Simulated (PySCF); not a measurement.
CH₄O, triplet, at the geometry of the source list (a higher spin typed on purpose: for a closed-shell molecule this is an excited state); CASCI(4,4)/def2-SVP in PySCF.

Here is a job for PySCF.
```python
from pyscf import gto, scf, mcscf
import numpy

mol = gto.Mole()
mol.atom = '''
    C    -0.362800    0.003500    0.012300
    O     0.915700   -0.432400   -0.377700
    H    -0.512000   -0.093500    1.093700
    H    -1.078000   -0.636800   -0.500100
    H    -0.543600    1.043500   -0.280000
    H     1.580800    0.115800    0.051900
'''
mol.basis = 'def2-svp'
mol.charge = 0
mol.spin = 2
mol.verbose = 4
mol.build()

mf = scf.ROHF(mol)
mf.kernel()
mc = mcscf.CASCI(mf, 4, 4)
mc.fix_spin_(ss=2.0)
mc.kernel()
occ = numpy.linalg.eigvalsh(mc.fcisolver.make_rdm1(mc.ci, mc.ncas, mc.nelecas))[::-1]
ss = mc.fcisolver.spin_square(mc.ci, mc.ncas, mc.nelecas)[0]
print('natural occupations', occ.round(4), ' <S^2>', round(ss, 4))
```

Output, abridged:

```
PySCF version 2.14.0

[INPUT] verbose = 4
[INPUT] num. atoms = 6
[INPUT] num. electrons = 18
[INPUT] charge = 0
[INPUT] spin (= nelec alpha-beta = 2S) = 2
[INPUT] symmetry False subgroup None
[INPUT] Mole.unit = angstrom
[INPUT] Symbol           X                Y                Z      unit          X                Y                Z       unit  Magmom
[INPUT]  1 C     -0.362800000000   0.003500000000   0.012300000000 AA   -0.685592637992   0.006614041436   0.023243631332 Bohr   0.0
[INPUT]  2 O      0.915700000000  -0.432400000000  -0.377700000000 AA    1.730422212264  -0.817117576262  -0.713749557248 Bohr   0.0
[INPUT]  3 H     -0.512000000000  -0.093500000000   1.093700000000 AA   -0.967539775777  -0.176689392647   2.066793462437 Bohr   0.0
[INPUT]  4 H     -1.078000000000  -0.636800000000  -0.500100000000 AA   -2.037124762281  -1.203377596123  -0.945052034895 Bohr   0.0
[INPUT]  5 H     -0.543600000000   1.043500000000  -0.280000000000 AA   -1.027255121314   1.971929210984  -0.529123314878 Bohr   0.0
[INPUT]  6 H      1.580800000000   0.115800000000   0.051900000000 AA    2.987279057712   0.218830285225   0.098076785865 Bohr   0.0

nuclear repulsion = 40.5214086666894
number of shells = 24
number of NR pGTOs = 76
number of NR cGTOs = 48
basis = def2-svp
ecp = {}

******** <class 'pyscf.scf.rohf.ROHF'> ********
method = ROHF
initial guess = minao
damping factor = 0
level_shift factor = 0
DIIS = <class 'pyscf.scf.diis.CDIIS'>
diis_start_cycle = 1
diis_space = 8
diis_damp = 0
SCF conv_tol = 1e-09
SCF conv_tol_grad = None
SCF max_cycles = 50
direct_scf = True
direct_scf_tol = 1e-13
num. doubly occ = 8  num. singly occ = 2
Set gradient conv threshold to 3.16228e-05
init E= -114.972056307513
  HOMO = 0.111211894579403  LUMO = 0.161271120577397  gap/eV = 1.36218
cycle= 1 E= -114.574315140945  delta_E= 0.398  |g|= 0.414  |ddm|= 4.32
  HOMO = 0.0493893611833922  LUMO = 0.151625505112512  gap/eV = 2.78199
cycle= 2 E= -114.627299640837  delta_E= -0.053  |g|= 0.422  |ddm|= 0.892
  HOMO = 0.0432530440103371  LUMO = 0.177185334213971  gap/eV = 3.64448
cycle= 3 E= -114.676581297392  delta_E= -0.0493  |g|= 0.0891  |ddm|= 1.25
  HOMO = 0.0531983866249153  LUMO = 0.183198272282637  gap/eV = 3.53748
cycle= 4 E= -114.6959559318  delta_E= -0.0194  |g|= 0.0834  |ddm|= 0.874
  HOMO = 0.0525984591475499  LUMO = 0.181430828634153  gap/eV = 3.50571
cycle= 5 E= -114.701236684722  delta_E= -0.00528  |g|= 0.0298  |ddm|= 0.65
  HOMO = 0.0601419975176909  LUMO = 0.177209222909585  gap/eV = 3.18556
cycle= 6 E= -114.701898181085  delta_E= -0.000661  |g|= 0.0112  |ddm|= 0.16
  HOMO = 0.0615507391115719  LUMO = 0.176393006564231  gap/eV = 3.12502
cycle= 7 E= -114.702139079264  delta_E= -0.000241  |g|= 0.00391  |ddm|= 0.185
  HOMO = 0.0620318170128522  LUMO = 0.176425825604981  gap/eV = 3.11282
cycle= 8 E= -114.702145502655  delta_E= -6.42e-06  |g|= 0.00213  |ddm|= 0.0836
  HOMO = 0.0617236193714579  LUMO = 0.176478662106971  gap/eV = 3.12264
cycle= 9 E= -114.702156120635  delta_E= -1.06e-05  |g|= 0.000383  |ddm|= 0.0409
  HOMO = 0.0618797878167512  LUMO = 0.176357325643545  gap/eV = 3.11509
cycle= 10 E= -114.702156423818  delta_E= -3.03e-07  |g|= 6.54e-05  |ddm|= 0.00498
  HOMO = 0.0618766381105389  LUMO = 0.17635443590386  gap/eV = 3.11510
cycle= 11 E= -114.702156427297  delta_E= -3.48e-09  |g|= 2.64e-05  |ddm|= 0.000496
  HOMO = 0.0618774934253961  LUMO = 0.176352600222654  gap/eV = 3.11503
cycle= 12 E= -114.702156428469  delta_E= -1.17e-09  |g|= 8.79e-06  |ddm|= 0.000238
  HOMO = 0.0618752464345267  LUMO = 0.176354446168564  gap/eV = 3.11514
cycle= 13 E= -114.702156428723  delta_E= -2.53e-10  |g|= 5.19e-06  |ddm|= 6.54e-05
  HOMO = 0.0618755439848941  LUMO = 0.176354148390399  gap/eV = 3.11512
Extra cycle  E= -114.702156428806  delta_E= -8.35e-11  |g|= 4.05e-06  |ddm|= 1.87e-05
converged SCF energy = -114.702156428806

******** <class 'pyscf.mcscf.casci.CASCI'> ********
CAS (3e+1e, 4o), ncore = 7, nvir = 37
natorb = False
canonicalization = True
sorting_mo_energy = False
******** <class 'pyscf.fci.addons.SpinPenaltyFCISolver'> ********
max. cycles = 200
conv_tol = 1e-08
davidson only = True
linear dependence = 1e-12
level shift = 0.001
max iter space = 12
nroots = 1
pspace_size = 400
spin = None
Density matrix diagonal elements [1.99976349e+00 1.00000000e+00 9.99999460e-01 2.37051606e-04]
CASCI converged
CASCI E = -114.702293717968  E(CI) = -4.05651298569042  S^2 = 2.0000000
natural occupations [1.9998e+00 1.0000e+00 1.0000e+00 2.0000e-04]  <S^2> 2.0
```
